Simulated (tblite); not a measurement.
Compound: C4H6NO (doublet state).
SMILES: `O=C1CC[CH]N1`

Calculated harmonic vibrations of the isolated species, GFN2-xTB (tblite), most abundant isotopes, no scaling. This tight-binding method is rough: wavenumbers can miss measured ones by several per cent, in bad cases by 10 to 20. Open shells enter through the occupations alone, without spin polarisation, and single modes of such species can be off by tens of per cent.

Harmonic wavenumbers (cm⁻¹): 71.5, 198.2, 279.0, 455.2, 496.6, 618.6, 619.8, 739.2, 809.7, 889.9, 972.8, 995.4, 1063.6, 1091.5, 1096.6, 1170.7, 1181.2, 1239.3, 1279.0, 1315.2, 1384.2, 1446.0, 1474.8, 1760.1, 2884.9, 2929.8, 2988.4, 3007.0, 3191.4, 3442.3.

A = 7625, B = 3618, C = 2530 MHz; mass 84.045 u (most abundant isotopes); point group Cs, symmetry number 1; spin multiplicity 2.

**Question.** Zero-point energy?

**Answer.** Half the sum of the wavenumbers: 20546 cm⁻¹ = 58.74 kcal/mol.

**Question.** What is S at 400 K and 1 bar for an ideal gas of classical rigid rotors and harmonic oscillators?

**Answer.** Translation 40.69, rotation 26.81, vibration 16.64, spin (R ln 2) 1.38: S = 85.5 cal/(mol K).

**Question.** And Cp and H(400 K) − H(0)?

**Answer.** Cp = 29.43 cal/(mol K), of which vibrations give 21.48 (their classical limit is 30 R = 59.6); H(400 K) − H(0) = 6.96 kcal/mol without the zero-point energy, 3.79 from vibrations.

**Question.** Which modes carry the vibrational entropy at 400 K?

**Answer.** 71.5 cm⁻¹: 4.69; 198.2 cm⁻¹: 2.70; 279.0 cm⁻¹: 2.06; 455.2 cm⁻¹: 1.22; 496.6 cm⁻¹: 1.08; 618.6 cm⁻¹: 0.76 cal/(mol K); the other 24 give 4.13 together.

**Question.** How do the functions run with temperature in this model?

**Answer.** 
| T (K) | S (cal/(mol K)) | Cp (cal/(mol K)) | H − H(0) (kcal/mol) | G − H(0) (kcal/mol) | ln q(vib) |
| --- | --- | --- | --- | --- | --- |
| 50 | 53.3 | 9.6 | 0.43 | -2.23 | 0.14 |
| 100 | 60.6 | 11.7 | 0.96 | -5.09 | 0.52 |
| 298.15 | 77.9 | 22.9 | 4.30 | -18.92 | 2.45 |
| 373.15 | 83.5 | 27.8 | 6.20 | -24.97 | 3.30 |
| 500 | 92.7 | 35.0 | 10.19 | -36.15 | 4.84 |
| 750 | 108.9 | 44.8 | 20.26 | -61.41 | 8.03 |
| 1000 | 122.7 | 51.0 | 32.29 | -90.40 | 11.17 |

q(vib) and H(0) count from the zero-point level.

**Question.** What must be added to the electronic energy to get the Gibbs energy at 400 K and 1 bar?

**Answer.** ZPE + [H(400 K) − H(0)] − T·S = 58.74 + 6.96 − 34.21 = 31.49 kcal/mol.

Hindered rotation and anharmonicity are outside this model.

Time: 0.17 s wall. Hardware: one thread of an Arm Neoverse V2, no GPU, shared host with 32 logical CPUs at a one-minute load of 41. This covers the Hessian and the dipole derivatives.
